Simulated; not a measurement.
Reactions of C₂HFO₂, SMILES `O=C=C(O)F`.

Program: an electronic-structure code. Geometries: PBE0-D4/def2-TZVP. ΔE: electronic, gas phase. CCSD(T)/CBS is the MP2 limit (def2-TZVPP, def2-QZVPP) plus CCSD(T) − MP2 in def2-TZVPP, frozen cores. This one scheme is used for every species, atoms too. Open shells (•) are unrestricted, without spin–orbit coupling. Spin–orbit coupling would lower the free atoms: a little for C, F, O. One conformer a species, not always the lowest.

| reaction | MP2/CBS(def2) (kcal/mol) | CCSD(T)/CBS(def2) (kcal/mol) |
| --- | --- | --- |
| `O=C=C(O)F` + NH₃ → `NC(F)=C=O` + H₂O | -11.8 | -10.3 |
| `O=C=C(O)F` + H₂O → `O=C=C(O)O` + H–F | -7.2 | -6.3 |
| `O=C=C(O)F` + H₂ → `O=C=CF` + H₂O | -26.3 | -25.5 |
| `O=C=C(O)F` + HCl → `O=C=C(O)Cl` + H–F | -11.9 | -8.6 |
| `O=C=C(O)F` → 2 C• + F• + H• + 2 O• | 652.1 | 619.1 |

Largest T1 diagnostic: 0.016, for `O=C=C(O)O`.

Wall times of runs on species here: PBE0-D4/def2-TZVP vibrational analysis (10 runs), 0.15 s to 2.4 min each. They ran on 2 threads of various AMD EPYC, Arm Neoverse and Intel Xeon processors (where recorded). Some shared hosts; development build.
